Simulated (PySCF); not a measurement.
H₂O₂, triplet, at the geometry of the source list (a higher spin typed on purpose: for a closed-shell molecule this is an excited state). Base run: CAMB3LYP/6-311G** in PySCF.

Here is a job for PySCF.
```python
from pyscf import gto, scf, dft

mol = gto.M(
    atom='''
O    -0.635400    0.005400    0.318000
O     0.635200    0.012700   -0.318200
H    -1.238900   -0.026000   -0.436000
H     1.239100    0.007900    0.436200
''',
    basis='6-311g**',
    charge=0,
    spin=2,
    verbose=4,
)

mf = dft.UKS(mol)
mf.xc = 'camb3lyp'
mf.kernel()
```

The base run was repeated with changes; each row names its change, and settings that it needs were set with it.

```
change                                                                            ΔE vs base (mEh)  SCF cycles  <S^2>
--------------------------------------------------------------------------------  ----------------  ----------  -----
base                                                                                         0.000          10  2.007
diis_space = 12                                                                              0.000          10  2.007
level_shift = 1.0 (with mf.max_cycle = 100)                                                  0.000          36  2.007
diis_space = 2                                                                               0.000          13  2.007
init_guess = sap                                                                             0.000          12  2.007
conv_tol = 1e-12                                                                             0.000          13  2.007
damp = 0.5; diis_start_cycle = 5                                                             0.000          13  2.007
init_guess = 1e                                                                              0.000          13  2.007
diis = off; damp = 0.6 (with mf.diis_start_cycle = 200; with mf.max_cycle = 150)             0.000          31  2.007
conv_tol = 1e-7                                                                              0.000           8  2.007
diis = off; damp = 0.3 (with mf.diis_start_cycle = 200; with mf.max_cycle = 150)             0.000          18  2.007
level_shift = 0.1 (with mf.max_cycle = 100)                                                  0.000          13  2.007
DIIS = ADIIS                                                                                 0.000          16  2.007
```

Open shells are given as the SCF converged; they aren't shown to be the lowest states, and a large step between rows can be another state.
